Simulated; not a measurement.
# C3H2ClF (SMILES FC1=CC1Cl) at RPA@PBE0/def2-SVP

What is the vertical singlet–triplet gap of C3H2ClF at RPA@PBE0/def2-SVP? 

The calculation is run with an electronic-structure code.

70 further runs of the same task are left out: 70 set aside as unsound or not needed. Runs told in other sessions of the task aren't counted.

## 1. The structure to begin with

C3H2ClF: 7 atoms, total charge 0, spin state singlet. As SMILES, `FC1=CC1Cl`. The coordinates come from a PBE0-D4/def2-TZVP relaxation.

Bond lengths: F1–C2 1.299 Å, C2–C3 1.288 Å, C2–C4 1.439 Å, C3–C4 1.503 Å, C4–Cl5 1.797 Å, C3–H6 1.075 Å, C4–H7 1.086 Å. Some angles: F1–C2–C3 149.0°, F1–C2–C4 144.3°, C3–C2–C4 66.6°, C2–C3–C4 61.5°, C2–C4–C3 51.9°, C2–C4–Cl5 120.4°, C3–C4–Cl5 119.9°, C2–C3–H6 154.3°, C4–C3–H6 144.1°, C2–C4–H7 124.6°.

## 2. The energy at RPA@PBE0/def2-SVP

Input file input.yaml:

```yaml
crystal:
  periodic: [false, false, false]
  atoms:
    - {symbol: F, position_ang: [0.416000, -2.094500, -0.334400]}
    - {symbol: C, position_ang: [0.254800, -0.851400, 0.006900]}
    - {symbol: C, position_ang: [0.154700, 0.033300, 0.937200]}
    - {symbol: C, position_ang: [0.000700, 0.474100, -0.491600]}
    - {symbol: Cl, position_ang: [-1.623600, 0.912000, -1.122900]}
    - {symbol: H, position_ang: [0.123900, 0.365700, 1.959300]}
    - {symbol: H, position_ang: [0.734800, 1.092800, -1.000200]}
basis:
  gaussian: {orbitals: def2-SVP}
total_charge: 0
hamiltonian: {xc: pbe0}
correlation: {method: rpa, frozen_orbitals: {C: 1, Cl: 5, F: 1, H: 0}}
accuracy: high
```

Run with:

```bash
$ dft run input.yaml --threads 1 --pin off --max-ram 2610MiB --events-out events.jsonl --progress --plain --runs-dir runs
```

Output:

```text
Warning: RAYON_NUM_THREADS=1 ignored (pool sized by the plan → 1); use --threads N
Functional definition: PBE0
  name "PBE0"
  parameter a = 0.25
  parameter kappa = 0.804
  parameter beta = 0.06672455060314922
  exchange = (1 - a)*pbe_x(kappa = kappa, mu = beta*pi^2/3) + a*exact_x
  correlation = pbe_c(beta = beta)
1846 factors; integrals over basis functions are off by at most 3.8e-9 eV
mean field evaluation 1: about -18358.1119 eV, gradient 3.6e1 eV
mean field evaluation 2: about -18358.3967 eV, gradient 3.6e1 eV
mean field evaluation 4: about -18361.1938 eV, gradient 1.0e1 eV
mean field evaluation 8: about -18361.4178 eV, gradient 7.6e-1 eV
mean field evaluation 16: about -18361.4192 eV, gradient 1.6e-4 eV
mean field -18361.41917694 eV, -674.7697089357 hartree, gradient 1.6e-8 eV, S^2 0.000000; 0 other end points of the search recorded, 0 dependent functions left out
9 core orbitals not correlated: weight in the atoms' cores, before any rotation towards them, 1.000 or more for the frozen orbitals, at most 0.000 for the correlated occupied ones
reference -18320.21488632 eV, -673.2554791845 hartree; 14, 14 occupied and 61, 61 virtual orbitals, 1846 factors
Total energy: -18347.00420409 eV, -674.2399684542 hartree
```

It took 5.7 s on 1 thread of Intel Xeon 6975P-C (Granite Rapids), shared host; peak memory 0.3 GiB.

## 3. The triplet at the same level

Input file run.yaml:

```yaml
crystal:
  periodic: [false, false, false]
  atoms:
    - {symbol: F, position_ang: [0.416000, -2.094500, -0.334400]}
    - {symbol: C, position_ang: [0.254800, -0.851400, 0.006900]}
    - {symbol: C, position_ang: [0.154700, 0.033300, 0.937200]}
    - {symbol: C, position_ang: [0.000700, 0.474100, -0.491600]}
    - {symbol: Cl, position_ang: [-1.623600, 0.912000, -1.122900]}
    - {symbol: H, position_ang: [0.123900, 0.365700, 1.959300]}
    - {symbol: H, position_ang: [0.734800, 1.092800, -1.000200]}
basis:
  gaussian:
    orbitals: def2-SVP
magnetization:
  spin_polarized: true
  initial_magnetization: 2
hamiltonian:
  xc: {name: PBE0}
correlation:
  method: rpa
  frozen_orbitals: {C: 1, Cl: 5, F: 1, H: 0}
accuracy: high
```

Run with:

```bash
$ dft run run.yaml --threads 1 --pin off --max-ram 2610MiB --events-out events.jsonl --progress --plain --runs-dir runs
```

Output (excerpt; [...] marks lines left out):

```text
Warning: RAYON_NUM_THREADS=1 ignored (pool sized by the plan → 1); use --threads N
Functional definition: PBE0
  name "PBE0"
[...]
1846 factors; integrals over basis functions are off by at most 3.8e-9 eV
[...]
mean field -18356.57033129 eV, -674.5915171447 hartree, gradient 1.0e-7 eV, S^2 2.011386; 2 other end points of the search recorded, 0 dependent functions left out
9 core orbitals not correlated: weight in the atoms' cores, before any rotation towards them, 1.000 or more for the frozen orbitals, at most 0.000 for the correlated occupied ones
reference -18315.94444545 eV, -673.0985433773 hartree; 15, 13 occupied and 60, 62 virtual orbitals, 1846 factors
Total energy: -18341.83967767 eV, -674.0501756088 hartree
```

It took 14 s on 1 thread of Intel Xeon 6975P-C (Granite Rapids), shared host; peak memory 0.53 GiB.

## 4. Results

At RPA@PBE0/def2-SVP, 9 core orbitals frozen:

| quantity | value |
| --- | --- |
| singlet: total energy | -674.23997 Eh |
| singlet: RPA correlation energy (valence) | -984.5 mEh |
| triplet: total energy | -674.05018 Eh |
| triplet: RPA correlation energy (valence) | -951.6 mEh |
| triplet: ⟨S²⟩ of the reference determinant | 2.011 |
| vertical energy of the triplet above the singlet | 5.165 eV |

What this shows: At this shape the triplet lies 5.16 eV (119 kcal/mol) above the singlet.
